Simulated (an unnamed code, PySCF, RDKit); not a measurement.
Complex: H2O (SMILES O) (first 3 atoms) with CH4O (SMILES CO); geometry from B3LYP-D3(BJ)/def2-TZVP, rigid monomers moved along the line of their centres of mass till O1···H9 is 2.20 Å.
(charge 0, multiplicity 1):
```xyz
9

O      0.1449    -0.0084    -0.1527
H     -0.3232    -0.7063    -0.6240
H     -0.1457     0.8188    -0.5522
C      0.6466    -0.2644     3.7264
O     -0.5196    -0.0763     2.9482
H      1.1486    -1.2138     3.5024
H      0.3429    -0.2801     4.7735
H      1.3721     0.5478     3.5935
H     -0.2664    -0.0618     2.0126
```

Interaction energies are E(AB) − E(A) − E(B) at the monomers' geometry in the complex; basis-set methods are counterpoise corrected. Rows marked so take none. RDKit's UFF carries no charges.

Cores are frozen in the correlated methods. CBS: X⁻³ extrapolation of the correlation energy, Hartree–Fock from the larger set. Rows in 6-31G*, STO-3G carry no dispersion term and start afresh at each structure (6-31G* with six Cartesian d functions).

Run with the unnamed code (Gaussian orbitals); PySCF for 6-31G* rows, STO-3G rows, the dispersion terms; RDKit for the force fields. Each number belongs to the level named beside it.

| level | interaction energy (meV) |
|---|---|
| UFF | 124.1 |
| HF/STO-3G (no counterpoise) | -170.7 |
| r2SCAN/def2-TZVPPD | -196.1 |
| r2SCAN-D4/def2-TZVPPD | -203.5 |
| B3LYP/def2-TZVPPD | -173.6 |
| PBE0-D3(BJ)/def2-TZVPPD | -205.8 |
| M06-2X/6-31G* (no counterpoise) | ___ |
| MP2/CBS(aug-cc-pVDZ, aug-cc-pVTZ) | -194.1 |
| MP2/CBS(aug-cc-pVDZ, aug-cc-pVTZ) + ΔCCSD(T)/aug-cc-pVDZ | -194.8 |

Problem. What belongs in the gaps?

Solution. 
- M06-2X/6-31G* (no counterpoise), interaction energy (meV): -284.7

The unnamed code is a program for electronic structure.
